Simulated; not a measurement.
Consider the formal hydrolysis of a C–N bond: `C=NC(C)(O)F` + H₂O → `CC(O)(O)F` + `C=N`.

Program: an electronic-structure code. Geometries: PBE0-D4/def2-TZVP. ΔE: electronic, gas phase. CCSD(T)/CBS adds triple-zeta CCSD(T) − MP2 to the extrapolated MP2 energy (def2 sets, frozen cores). This one scheme is used for every species. DFT in def2-TZVPP. B3LYP here is the variant with VWN-RPA as its local correlation; programs differ in this. One conformer a species, not always the lowest.

CCSD(T)/CBS gives +0.02 eV.

Task: Another level gave -0.10 eV. Which?
A. HF/def2-TZVPP
B. MP2/def2-TZVPP
C. B3LYP/def2-TZVPP
D. PBE0-D4/def2-TZVPP

Result: C. B3LYP -0.10, PBE0-D4 -0.04, HF/def2-TZVPP -0.19, MP2/def2-TZVPP 0.04 eV.

Largest T1 diagnostic among the species: 0.012.

The D4 term adds +0.06 eV with B3LYP and +0.04 eV with PBE0; it sums over pairs of atoms, weighted by their polarisabilities, and B3LYP, whose exchange is more repulsive, gets the larger term. In def2-TZVPP, CCSD(T) changes the Hartree–Fock value by +0.16 eV (the triples alone add +0.02 eV) and MP2 changes it by +0.23 eV.

CCSD(T)/CBS has its own doubt, a few kJ/mol and more with outer-core shells, so smaller differences from it don't rank the levels.

Wall-clock times of runs on species here (3 to 12 atoms): PBE0-D4/def2-TZVPP single point (4 runs), 0.2 to 2.5 s each; CCSD(T)/def2-TZVPP single point (4 runs), 0.3 s to 2.7 min each. They ran on 2 to 4 threads of Arm Neoverse V2 (where recorded). Some hosts were shared, and the program was a development build.
